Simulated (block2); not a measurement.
# SiS (SMILES [Si-]#[S+]): DMRG/6-31G

What is the energy change on altering one bond length of SiS at DMRG/6-31G? 

The results are computed with block2 0.5.4.

6 further runs of the same task are left out: 3 that didn't finish, 3 set aside as unsound or not needed. Runs told in other sessions of the task aren't counted.

### 1 Starting point

SiS has 2 atoms, charge 0, and is taken as a singlet. As SMILES, `[Si-]#[S+]`. The bond length is the measured one.

Bond lengths: Si1–S2 1.929 Å.

### 2 The energy at DMRG/6-31G

File integrals.py:

```python
from pyscf import ao2mo, cc, dft, gto, mcscf, mp, scf
from pyscf.tools import fcidump

geom = """
Si     0.000000     0.000000     0.000000
S      0.000000     0.000000     1.929321
"""
mol = gto.M(
    atom=geom,
    basis="6-31g",
    charge=0,
    verbose=3,
)
print("basis functions = %d" % (mol.nao))
mf = scf.RHF(mol)
mf.conv_tol = 1e-10
mf.max_cycle = 200
mf.kernel()
if not mf.converged:
    mf = mf.newton().run(mf.mo_coeff, mf.mo_occ)
print(f"SCF energy = {mf.e_tot:.10f}")
# MP2, CCSD and CCSD(T) with the same frozen core
ref = mf
pt = mp.MP2(ref, frozen=10).run()
mycc = cc.CCSD(ref, frozen=10)
mycc.max_cycle = 150
mycc.kernel()
print("MP2 total energy = %.10f" % (pt.e_tot))
if mycc.converged:
    print(f"CCSD total energy = {mycc.e_tot:.10f}")
    print(f"E(CCSD(T)) = {mycc.e_tot + mycc.ccsd_t():.10f}")
    print("T1 = %.4f" % (mycc.get_t1_diagnostic()))
# a few density functionals on the same geometry and basis
ks = dft.RKS(mol, xc="blyp").set(conv_tol=1e-9, verbose=3).run()
if ks.converged:
    print(f"E(BLYP) = {ks.e_tot:.8f}")
ks = dft.RKS(mol, xc="m06l").set(conv_tol=1e-9, verbose=3).run()
if ks.converged:
    print(f"E(M06-L) = {ks.e_tot:.8f}")
ks = dft.RKS(mol, xc="bhandhlyp").set(conv_tol=1e-9, verbose=3).run()
if ks.converged:
    print(f"E(BHLYP) = {ks.e_tot:.8f}")
ks = dft.RKS(mol, xc="revpbe").set(conv_tol=1e-9, verbose=3).run()
if ks.converged:
    print("E(revPBE) = %.8f" % (ks.e_tot))
ks = dft.RKS(mol, xc="b3lyp").set(conv_tol=1e-9, verbose=3).run()
if ks.converged:
    print("E(B3LYP) = %.8f" % (ks.e_tot))
# natural orbitals of MP2 give a compact matrix product state
occ_no, mo = mcscf.addons.make_natural_orbitals(mp.MP2(mf, frozen=10).run())
mf.mo_coeff = mo
# write the integrals of the correlated orbitals
cas = mcscf.CASCI(mf, 16, 10)
h1, ecore = cas.get_h1eff()
fcidump.from_integrals("FCIDUMP", h1, cas.get_h2eff(), 16, 10, nuc=ecore, ms=0)
```

File block.conf:

```
sym c1
orbitals FCIDUMP
nelec 10
spin 0
irrep 1
occ 2 2 2 2 2 0 0 0 0 0 0 0 0 0 0 0
cbias 0.3
schedule
0 50 1E-09 1E-04
3 75 1E-09 1E-04
6 100 1E-09 1E-05
9 100 1E-10 0.0
end
maxiter 15
sweep_tol 1E-06
fiedler
mem 1g
num_thrds 1
prefix ./tmp
outputlevel 2
onepdm
```

Command:

```bash
python integrals.py && block2main block.conf
```

Output:

```text
$ python integrals.py
basis functions = 26
converged SCF energy = -686.37883666344
SCF energy = -686.3788366634
E(RMP2) = -686.484508055746  E_corr = -0.105671392305331
E(SCS-RMP2) = -686.482130618731  E_corr = -0.10329395529079
E(CCSD) = -686.4925801176753  E_corr = -0.1137434542348451
MP2 total energy = -686.4845080557
CCSD total energy = -686.4925801177
CCSD(T) correction = -0.00606805997273032
E(CCSD(T)) = -686.4986481776
T1 = 0.0307
converged SCF energy = -687.621424866104
E(BLYP) = -687.62142487
converged SCF energy = -687.602429497421
E(M06-L) = -687.60242950
converged SCF energy = -687.603763658095
E(BHLYP) = -687.60376366
converged SCF energy = -687.486068023704
E(revPBE) = -687.48606802
converged SCF energy = -687.64698143609
E(B3LYP) = -687.64698144
E(RMP2) = -686.484508055746  E_corr = -0.105671392305331
E(SCS-RMP2) = -686.482130618731  E_corr = -0.10329395529079

$ block2main block.conf

********************************** INPUT START **********************************
sym                                                             c1
orbitals                                                   FCIDUMP
nelec                                                           10
spin                                                             0
irrep                                                            1
occ                                2 2 2 2 2 0 0 0 0 0 0 0 0 0 0 0
cbias                                                          0.3
maxiter                                                         15
sweep_tol                                                    1E-06
fiedler
mem                                                             1g
num_thrds                                                        1
prefix                                                       ./tmp
outputlevel                                                      2
onepdm
schedule                  Sweep   0-   2 : Mmps =    50 Noise =    0.0001 DavTol =     1e-09
                          Sweep   3-   5 : Mmps =    75 Noise =    0.0001 DavTol =     1e-09
                          Sweep   6-   8 : Mmps =   100 Noise =     1e-05 DavTol =     1e-09
                          Sweep   9-  14 : Mmps =   100 Noise =         0 DavTol =     1e-10
********************************** INPUT END   **********************************

SPIN ADAPTED - REAL DOMAIN - DOUBLE PREC
qc mpo type =  QCTypes.Conventional
 UseMainStack = 0 MinDiskUsage = 1 MinMemUsage = 0 IBuf = 0 OBuf = 0
 FPCompression: prec = 1.00e-16 chunk = 1024
 IMain = 0 B / 66.8 MB DMain = 0 B / 343 MB ISeco = 0 B / 28.6 MB DSeco = 0 B / 515 MB
 OpenMP = 1 TBB = 0 BLIS = 0 MKL = NONE  SeqType = Tasked AlignType = None MKLIntLen = 4
 THREADING = 2 layers : Global | Operator BatchedGEMM
 NUMBER : Global = 1 Operator = 1 Quanta = 0 MKL = 1
 COMPLEX = 1 SINGLE-PREC = 1 KSYMM = 0
using fiedler reorder =  [13 15 14 11 12  8  7  2  1 10  9  6  5  0  4  3]
read integral finished 0.014398694038391113
integral sym error =            0
MinMPOMemUsage =  False
MPS =  CCRRRRRRRRRRRRRR 0 2 < N=10 S=0 PG=0 >
GS INIT MPS BOND DIMS =       1     3    10    35    55    63    61    63    62    62    61    63    55    35    10     3     1
pre-mpo memory usage =  155 MB
build mpo start ...
build mpo finished ... Tread = 0.000 Twrite = 0.000 T = 0.022
simpl mpo start ...
simpl mpo finished ... Tread = 0.000 Twrite = 0.000 T = 0.065
GS MPO BOND DIMS =      21    28    39    54    73    96   123   154   123    96    73    54    39    28    19     1
build 1pdm mpo 0.1334079948719591
build identity mpo 0.13501527602784336
memory usage =  177 MB
para mpo finished 0.1357055250555277
Environment initialization | Nsites =    16 | Center =     0
 INIT-R <-- Site =   13 ..  Bmem =   312 B Rmem =   312 B T = 0.00
 INIT-R <-- Site =   12 ..  Bmem = 3.91 KB Rmem = 3.91 KB T = 0.00
 INIT-R <-- Site =   11 ..  Bmem = 53.4 KB Rmem = 53.4 KB T = 0.00
 INIT-R <-- Site =   10 ..  Bmem =  806 KB Rmem =  141 KB T = 0.01
 INIT-R <-- Site =    9 ..  Bmem = 2.23 MB Rmem =  201 KB T = 0.02
 INIT-R <-- Site =    8 ..  Bmem = 3.12 MB Rmem =  262 KB T = 0.02
 INIT-R <-- Site =    7 ..  Bmem = 3.86 MB Rmem =  923 KB T = 0.06
 INIT-R <-- Site =    6 ..  Bmem = 5.51 MB Rmem =  507 KB T = 0.03
 INIT-R <-- Site =    5 ..  Bmem = 4.79 MB Rmem =  375 KB T = 0.02
 INIT-R <-- Site =    4 ..  Bmem = 3.53 MB Rmem =  262 KB T = 0.02
 INIT-R <-- Site =    3 ..  Bmem = 2.46 MB Rmem =  201 KB T = 0.02
 INIT-R <-- Site =    2 ..  Bmem = 1.74 MB Rmem =  141 KB T = 0.01
 INIT-R <-- Site =    1 ..  Bmem = 1.09 MB Rmem = 53.4 KB T = 0.01
 INIT-R <-- Site =    0 ..  Bmem =  351 KB Rmem = 3.91 KB T = 0.00
Time init sweep =        0.219 | MaxBmem = 5.51 MB | MaxRmem =  507 KB
 | Tread = 0.000 | Twrite = 0.007 | Tfpread = 0.000 | Tfpwrite = 0.004 | data = 3.09 MB | cpsd = 2.44 MB | Tasync = 0.000

env init finished 0.3574908450245857

[... 6 lines left out ...]
 --> Site =    5-   6 .. Mmps =   50 Ndav =  11 E =   -683.5726592274 Error = 1.62e-08 FLOPS = 2.70e+09 Tdav = 0.10 T = 0.14
[... 6 lines left out ...]
 --> Site =   12-  13 .. Mmps =   50 Ndav =   6 E =   -686.4437109825 Error = 1.99e-06 FLOPS = 1.43e+09 Tdav = 0.01 T = 0.02
[... 15 lines left out ...]
 <-- Site =   10-  11 .. Mmps =   50 Ndav =  11 E =   -686.4448030832 Error = 2.47e-05 FLOPS = 2.52e+09 Tdav = 0.09 T = 0.12
[... 6 lines left out ...]
 <-- Site =    3-   4 .. Mmps =   50 Ndav =   3 E =   -686.4944537010 Error = 1.60e-07 FLOPS = 1.42e+09 Tdav = 0.00 T = 0.02
[... 15 lines left out ...]
 --> Site =    3-   4 .. Mmps =   50 Ndav =   2 E =   -686.4944537009 Error = 1.92e-11 FLOPS = 1.27e+09 Tdav = 0.00 T = 0.01
[... 6 lines left out ...]
 --> Site =   10-  11 .. Mmps =   50 Ndav =  10 E =   -686.4965995806 Error = 5.76e-05 FLOPS = 2.53e+09 Tdav = 0.07 T = 0.10
[... 15 lines left out ...]
 <-- Site =   12-  13 .. Mmps =   35 Ndav =   3 E =   -686.4968527116 Error = 0.00e+00 FLOPS = 1.38e+09 Tdav = 0.00 T = 0.01
[... 6 lines left out ...]
 <-- Site =    5-   6 .. Mmps =   75 Ndav =   5 E =   -686.4983871632 Error = 3.52e-06 FLOPS = 2.92e+09 Tdav = 0.04 T = 0.07
[... 15 lines left out ...]
 --> Site =    1-   2 .. Mmps =   10 Ndav =   1 E =   -686.4983866898 Error = 0.00e+00 FLOPS = 9.37e+08 Tdav = 0.00 T = 0.01
[... 6 lines left out ...]
 --> Site =    8-   9 .. Mmps =   75 Ndav =   5 E =   -686.4984635384 Error = 5.13e-06 FLOPS = 3.29e+09 Tdav = 0.18 T = 0.29
[... 15 lines left out ...]
 <-- Site =   14-  15 .. Mmps =    3 Ndav =   1 E =   -686.4985694690 Error = 0.00e+00 FLOPS = 6.49e+08 Tdav = 0.00 T = 0.00
[... 6 lines left out ...]
 <-- Site =    7-   8 .. Mmps =   75 Ndav =   7 E =   -686.4987312520 Error = 5.71e-05 FLOPS = 3.68e+09 Tdav = 0.29 T = 0.39
[... 6 lines left out ...]
 <-- Site =    0-   1 .. Mmps =   12 Ndav =   1 E =   -686.4986591171 Error = 9.26e-16 FLOPS = 5.64e+08 Tdav = 0.00 T = 0.01
[... 15 lines left out ...]
 --> Site =    6-   7 .. Mmps =  100 Ndav =   6 E =   -686.4987312889 Error = 4.33e-06 FLOPS = 3.62e+09 Tdav = 0.20 T = 0.27
[... 6 lines left out ...]
 --> Site =   13-  14 .. Mmps =   64 Ndav =   1 E =   -686.4990294936 Error = 1.19e-14 FLOPS = 1.11e+09 Tdav = 0.00 T = 0.02
[... 15 lines left out ...]
 <-- Site =    9-  10 .. Mmps =  100 Ndav =   6 E =   -686.4990799618 Error = 6.01e-06 FLOPS = 3.48e+09 Tdav = 0.28 T = 0.36
[... 6 lines left out ...]
 <-- Site =    2-   3 .. Mmps =  100 Ndav =   1 E =   -686.4990953356 Error = 8.20e-12 FLOPS = 1.51e+09 Tdav = 0.00 T = 0.02
[... 15 lines left out ...]
 --> Site =    4-   5 .. Mmps =  100 Ndav =   2 E =   -686.4990953655 Error = 3.81e-10 FLOPS = 3.03e+09 Tdav = 0.02 T = 0.05
[... 6 lines left out ...]
 --> Site =   11-  12 .. Mmps =  100 Ndav =   6 E =   -686.4991172595 Error = 3.27e-06 FLOPS = 2.85e+09 Tdav = 0.07 T = 0.11
[... 15 lines left out ...]
 <-- Site =   11-  12 .. Mmps =  100 Ndav =   6 E =   -686.4991172596 Error = 1.69e-06 FLOPS = 2.88e+09 Tdav = 0.07 T = 0.09
[... 6 lines left out ...]
 <-- Site =    4-   5 .. Mmps =   89 Ndav =   3 E =   -686.4991319680 Error = 3.22e-15 FLOPS = 3.11e+09 Tdav = 0.04 T = 0.08
[... 15 lines left out ...]
 --> Site =    2-   3 .. Mmps =   29 Ndav =   1 E =   -686.4991319720 Error = 0.00e+00 FLOPS = 1.47e+09 Tdav = 0.00 T = 0.01
[... 6 lines left out ...]
 --> Site =    9-  10 .. Mmps =  100 Ndav =   7 E =   -686.4991484977 Error = 6.39e-06 FLOPS = 3.45e+09 Tdav = 0.32 T = 0.38
[... 15 lines left out ...]
 <-- Site =   13-  14 .. Mmps =   10 Ndav =   1 E =   -686.4991446875 Error = 0.00e+00 FLOPS = 5.08e+08 Tdav = 0.00 T = 0.01
[... 6 lines left out ...]
 <-- Site =    6-   7 .. Mmps =  100 Ndav =   7 E =   -686.4991799524 Error = 1.02e-05 FLOPS = 3.83e+09 Tdav = 0.40 T = 0.46
[... 15 lines left out ...]
 --> Site =    0-   1 .. Mmps =    3 Ndav =   1 E =   -686.4991513481 Error = 0.00e+00 FLOPS = 5.05e+07 Tdav = 0.00 T = 0.00
[... 6 lines left out ...]
 --> Site =    7-   8 .. Mmps =  100 Ndav =   8 E =   -686.4992181449 Error = 2.79e-05 FLOPS = 3.88e+09 Tdav = 0.76 T = 0.85
[... 1 line left out ...]
 --> Site =    9-  10 .. Mmps =  100 Ndav =   7 E =   -686.4991786986 Error = 7.14e-06 FLOPS = 3.51e+09 Tdav = 0.31 T = 0.37
 --> Site =   10-  11 .. Mmps =  100 Ndav =   8 E =   -686.4992126478 Error = 2.00e-05 FLOPS = 3.61e+09 Tdav = 0.31 T = 0.36
 --> Site =   11-  12 .. Mmps =  100 Ndav =   7 E =   -686.4991726526 Error = 2.09e-06 FLOPS = 2.85e+09 Tdav = 0.08 T = 0.11
 --> Site =   12-  13 .. Mmps =   35 Ndav =   4 E =   -686.4991657610 Error = 9.46e-17 FLOPS = 1.95e+09 Tdav = 0.01 T = 0.03
 --> Site =   13-  14 .. Mmps =   10 Ndav =   1 E =   -686.4991657610 Error = 1.34e-16 FLOPS = 5.16e+08 Tdav = 0.00 T = 0.01
 --> Site =   14-  15 .. Mmps =    3 Ndav =   1 E =   -686.4991657610 Error = 2.36e-16 FLOPS = 4.46e+07 Tdav = 0.00 T = 0.00
[... 8 lines left out ...]
Final canonical form =  LLLLLLLLLLLLLLLC 14
DMRG Energy = -686.499218144908809
npdm string = ['(C+D)0']

Build NPDM MPO | Nsites =    16 | Nmaxops =  2 | SymbolFree = T | Cutoff = 0.00e+00
 Site =     0 /    16 .. L =        4 R =        1 M =            0 Tmid = 0.000 T = 0.000
 Site =     1 /    16 .. L =        4 R =       31 M =           31 Tmid = 0.000 T = 0.000
 Site =     2 /    16 .. L =        4 R =       29 M =           29 Tmid = 0.000 T = 0.000
 Site =     3 /    16 .. L =        4 R =       27 M =           27 Tmid = 0.000 T = 0.000
 Site =     4 /    16 .. L =        4 R =       25 M =           25 Tmid = 0.000 T = 0.000
 Site =     5 /    16 .. L =        4 R =       23 M =           23 Tmid = 0.000 T = 0.000
 Site =     6 /    16 .. L =        4 R =       21 M =           21 Tmid = 0.000 T = 0.000
 Site =     7 /    16 .. L =        4 R =       19 M =           19 Tmid = 0.000 T = 0.000
 Site =     8 /    16 .. L =        4 R =       17 M =           17 Tmid = 0.000 T = 0.000
 Site =     9 /    16 .. L =        4 R =       15 M =           15 Tmid = 0.000 T = 0.000
 Site =    10 /    16 .. L =        4 R =       13 M =           13 Tmid = 0.000 T = 0.000
 Site =    11 /    16 .. L =        4 R =       11 M =           11 Tmid = 0.000 T = 0.000
 Site =    12 /    16 .. L =        4 R =        9 M =            9 Tmid = 0.000 T = 0.000
 Site =    13 /    16 .. L =        4 R =        7 M =            7 Tmid = 0.000 T = 0.000
 Site =    14 /    16 .. L =        4 R =        5 M =            5 Tmid = 0.000 T = 0.000
 Site =    15 /    16 .. L =        1 R =        4 M =            4 Tmid = 0.000 T = 0.000
Ttotal =      0.000

Environment initialization | Nsites =    16 | Center =    14
 INIT-L --> Site =    1 ..  Bmem =    80 B Rmem =    80 B T = 0.00
 INIT-L --> Site =    2 ..  Bmem =    80 B Rmem =   640 B T = 0.00
 INIT-L --> Site =    3 ..  Bmem =   640 B Rmem = 4.88 KB T = 0.00
 INIT-L --> Site =    4 ..  Bmem = 4.88 KB Rmem = 19.5 KB T = 0.00
 INIT-L --> Site =    5 ..  Bmem = 19.5 KB Rmem = 54.4 KB T = 0.00
 INIT-L --> Site =    6 ..  Bmem = 54.4 KB Rmem = 71.0 KB T = 0.00
 INIT-L --> Site =    7 ..  Bmem = 71.0 KB Rmem = 67.1 KB T = 0.00
 INIT-L --> Site =    8 ..  Bmem = 67.1 KB Rmem = 56.1 KB T = 0.00
 INIT-L --> Site =    9 ..  Bmem = 56.1 KB Rmem = 49.7 KB T = 0.00
 INIT-L --> Site =   10 ..  Bmem = 49.7 KB Rmem = 46.7 KB T = 0.00
 INIT-L --> Site =   11 ..  Bmem = 46.7 KB Rmem = 45.9 KB T = 0.00
 INIT-L --> Site =   12 ..  Bmem = 45.9 KB Rmem = 46.7 KB T = 0.00
 INIT-L --> Site =   13 ..  Bmem = 46.7 KB Rmem = 6.02 KB T = 0.00
 INIT-L --> Site =   14 ..  Bmem = 6.02 KB Rmem =   640 B T = 0.00
Time init sweep =        0.013 | MaxBmem = 71.0 KB | MaxRmem = 67.1 KB
 | Tread = 0.000 | Twrite = 0.002 | Tfpread = 0.000 | Tfpwrite = 0.001 | data = 469 KB | cpsd = 310 KB | Tasync = 0.000

Expectation | Direction = backward | BRA bond dimension =  100 | KET bond dimension =  100
 <-- Site =   14-  15 .. Nterms =            4 Error =  0.000000000000/ 0.000000000000 FLOPS = 1.91e+06 Tmult = 0.00 T = 0.00
 <-- Site =   13-  14 .. Nterms =            5 Error =  0.000000000000/ 0.000000000000 FLOPS = 5.93e+07 Tmult = 0.00 T = 0.00
 <-- Site =   12-  13 .. Nterms =            7 Error =  0.000000000000/ 0.000000000000 FLOPS = 1.02e+09 Tmult = 0.00 T = 0.00
 <-- Site =   11-  12 .. Nterms =            9 Error =  0.000000000000/ 0.000000000000 FLOPS = 2.09e+09 Tmult = 0.00 T = 0.00
 <-- Site =   10-  11 .. Nterms =           11 Error =  0.000000000000/ 0.000000000000 FLOPS = 3.02e+09 Tmult = 0.00 T = 0.01
 <-- Site =    9-  10 .. Nterms =           13 Error =  0.000000000000/ 0.000000000000 FLOPS = 3.04e+09 Tmult = 0.00 T = 0.01
 <-- Site =    8-   9 .. Nterms =           15 Error =  0.000000000000/ 0.000000000000 FLOPS = 3.24e+09 Tmult = 0.00 T = 0.01
 <-- Site =    7-   8 .. Nterms =           17 Error =  0.000000000000/ 0.000000000000 FLOPS = 3.45e+09 Tmult = 0.00 T = 0.01
 <-- Site =    6-   7 .. Nterms =           19 Error =  0.000000000000/ 0.000000000000 FLOPS = 3.28e+09 Tmult = 0.00 T = 0.01
 <-- Site =    5-   6 .. Nterms =           21 Error =  0.000000000000/ 0.000000000000 FLOPS = 2.46e+09 Tmult = 0.00 T = 0.01
 <-- Site =    4-   5 .. Nterms =           23 Error =  0.000000000000/ 0.000000000000 FLOPS = 2.18e+09 Tmult = 0.00 T = 0.01
 <-- Site =    3-   4 .. Nterms =           25 Error =  0.000000000000/ 0.000000000000 FLOPS = 1.72e+09 Tmult = 0.00 T = 0.01
 <-- Site =    2-   3 .. Nterms =           27 Error =  0.000000000000/ 0.000000000000 FLOPS = 1.14e+09 Tmult = 0.00 T = 0.01
 <-- Site =    1-   2 .. Nterms =           29 Error =  0.000000000000/ 0.000000000000 FLOPS = 9.23e+08 Tmult = 0.00 T = 0.01
 <-- Site =    0-   1 .. Nterms =           31 Error =  0.000000000000/ 0.000000000000 FLOPS = 4.31e+08 Tmult = 0.00 T = 0.01
Time elapsed =      0.122
Time sweep =        0.122 | 30.8 MFLOP/SWP
 | Dmem = 506 KB (24%) | Imem = 16.1 KB (94%) | Hmem = 3.84 MB | Wmem = 123 KB | MaxBmem = 337 KB | MaxRmem = 382 KB
 | Tread = 0.005 | Twrite = 0.006 | Tfpread = 0.004 | Tfpwrite = 0.004 | data = 2.76 MB | cpsd = 2.13 MB | Tasync = 0.000
 | Trot = 0.029 | Tctr = 0.000 | Tint = 0.000 | Tmid = 0.000 | Tdctr = 0.000 | Tdiag = 0.001 | Tinfo = 0.007
 | Teff = 0.024 | Texpt = 0.012 | Tblk = 0.073 | Tmve = 0.049

NPDM Sorting | Nsites =    16 | Nmaxops =  2 | DotSite = 2 | SymbolFree = T | Compressed = T | LowMem = F | Mem = 2.00 KB
 Site =     0 ..  T = 0.000
 Site =     1 ..  T = 0.000
 Site =     2 ..  T = 0.000
 Site =     3 ..  T = 0.000
 Site =     4 ..  T = 0.000
 Site =     5 ..  T = 0.000
 Site =     6 ..  T = 0.000
 Site =     7 ..  T = 0.000
 Site =     8 ..  T = 0.000
 Site =     9 ..  T = 0.000
 Site =    10 ..  T = 0.000
 Site =    11 ..  T = 0.000
 Site =    12 ..  T = 0.000
 Site =    13 ..  T = 0.000
 Site =    14 ..  T = 0.000
Ttotal =      0.001

DMRG OCC =   1.989 1.961 1.948 1.932 1.932 0.079 0.079 0.036 0.012 0.008 0.008 0.006 0.005 0.002 0.001 0.001
```

It took 33 s on 1 thread of Arm Neoverse V1, shared host; peak memory 0.21 GiB.

(Continued in part 2 of 2.)
